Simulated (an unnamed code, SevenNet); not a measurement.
## Anti-La2O3-type Mg3Sb2: volume per atom by level of theory

No measured value is used here.

```json
[
 {"level (code)": "SevenNet-0 (SevenNet)", "value (Å³/atom)": "?"},
 {"level (code)": "LDA (unnamed code)", "value (Å³/atom)": "?"},
 {"level (code)": "PBE (unnamed code)", "value (Å³/atom)": "26.60"},
 {"level (code)": "PBE+SOC (unnamed code)", "value (Å³/atom)": "26.61"},
 {"level (code)": "PBE-D3(BJ) (unnamed code)", "value (Å³/atom)": "25.27"},
 {"level (code)": "PBE-D4 (unnamed code)", "value (Å³/atom)": "25.54"},
 {"level (code)": "rVV10 (unnamed code)", "value (Å³/atom)": "26.93"},
 {"level (code)": "r²SCAN (unnamed code)", "value (Å³/atom)": "26.18"},
 {"level (code)": "HSE06 (unnamed code)", "value (Å³/atom)": "?"}
]
```

Q: Fill in the missing entries.

A: 
- SevenNet-0 (SevenNet), value (Å³/atom): 26.68
- LDA (unnamed code), value (Å³/atom): 24.94
- HSE06 (unnamed code), value (Å³/atom): 26.07

Cutoffs and k meshes differ between the levels. The unnamed code's density-functional and Hartree–Fock values are scalar-relativistic unless marked +SOC, with PAW data made under PBE.

Machine-learned potentials (SevenNet-0) are trained on DFT data, which may include these solids.
